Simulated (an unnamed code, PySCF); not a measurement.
Stretching the B1–H2 bond in BH3 (SMILES B) (multiplicity 1 held, fragments rigid). Energies count from the point at 1.189 Å.
Geometry at that point (charge 0, multiplicity 1):
```xyz
4

B      0.00000     0.00000     0.00000
H     -0.12726     1.18258    -0.00145
H     -0.96040    -0.70151    -0.01499
H      1.08766    -0.48107     0.01644
```

Restricted levels (R-, RO-) in cc, def2 and unpolarised 6-31G sets keep to the state of the molecule at rest. U- levels take the lowest unrestricted solution at each point, which mixes spins at long bonds. Curves can end on different states.

Correlated levels freeze the cores. Rows in 3-21G carry no dispersion term and start afresh at each structure.

The values were computed with the unnamed code; PySCF for 3-21G rows. Each number belongs to the level named beside it.

**Question.** One of these levels gives 186.59 kcal/mol for the energy at R = 3.806 Å. Which?
A) U-PBE/cc-pVTZ
B) R-HF/3-21G
C) R-wB97X-V/cc-pVTZ
D) R-MP2/cc-pVTZ

**Answer.** B, R-HF/3-21G. The others give 107.03 (U-PBE/cc-pVTZ), 162.29 (R-wB97X-V/cc-pVTZ), 147.69 (R-MP2/cc-pVTZ)

Doubts at one or more of the structures used: a restricted determinant that unrestricted orbitals would lower (R-HF/3-21G, R-wB97X-V/cc-pVTZ, R-MP2/cc-pVTZ); a spin-contaminated determinant (U-PBE/cc-pVTZ).
